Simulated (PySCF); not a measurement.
Isomers of [C3H4NS]- (charge -1), mass 86.006 u with the commonest isotopes. Theory: PySCF, PBE0-D3(BJ)/def2-SVP geometry optimisation, gas phase. One conformer each, none proved a minimum here; rigid rotors. The geometries of the anions come from a basis without diffuse functions.

Problem. Order these by dipole moment (about the centre of mass), largest first.
A. `C[C@@H]([S-])C#N`
B. `[N:1]#[C:2][CH2:3][CH2:4][S-:5]` (charge -1) with C2–C3–C4–S5 180°
C. `[CH2:1]=[N:2]/[CH:3]=[CH:4]\[S-:5]` (charge -1) with C1–N2–C3–C4 180°
D. `[CH2:1]=[N:2][C:3](=[CH2:4])[S-:5]` (charge -1) with C1–N2–C3–C4 180°

Solution. A (3.72 D), B (3.40 D), C (2.99 D), D (2.34 D).

Problem. Order these by rotational constant A, smallest first.
A. `[CH2:1]=[N:2]/[CH:3]=[CH:4]\[S-:5]` (charge -1) with C1–N2–C3–C4 180°
B. `[N:1]#[C:2][CH2:3][CH2:4][S-:5]` (charge -1) with C2–C3–C4–S5 180°
C. `C[C@@H]([S-])C#N`
D. `[CH2:1]=[N:2][C:3](=[CH2:4])[S-:5]` (charge -1) with C1–N2–C3–C4 180°

Solution. D (5573 MHz), C (5975 MHz), A (15805 MHz), B (27888 MHz).

Problem. Order these by out-of-plane moment Σ m c² = (Ia + Ib − Ic)/2, largest first.
A. `[N:1]#[C:2][CH2:3][CH2:4][S-:5]` (charge -1) with C2–C3–C4–S5 180°
B. `C[C@@H]([S-])C#N`
C. `[CH2:1]=[N:2]/[CH:3]=[CH:4]\[S-:5]` (charge -1) with C1–N2–C3–C4 180°

Solution. B (7.44 u·Å²), A (3.13 u·Å²), C (0.00 u·Å²).

```csv
SMILES,point group,Ia (u·Å²),Ib (u·Å²),Ic (u·Å²),κ,μa (D),μb (D),μc (D)
C[C@@H]([S-])C#N,C1,84.58,164.15,233.85,-0.52,0.92,3.45,1.06
C=N/C=C\[S-],Cs,31.98,265.01,296.99,-0.97,2.52,1.60,0.00
C=NC(=C)[S-],Cs,90.68,123.44,214.12,0.08,2.34,0.05,0.00
N#CCC[S-],Cs,18.12,334.02,345.88,-1.00,3.33,0.69,0.00
```

Timing: 4 timed runs behind this (PBE0-D3(BJ)/def2-SVP geometry optimisation; inputs of 9 atoms) took 12 to 22 s of wall time each, on one thread (processor not recorded).
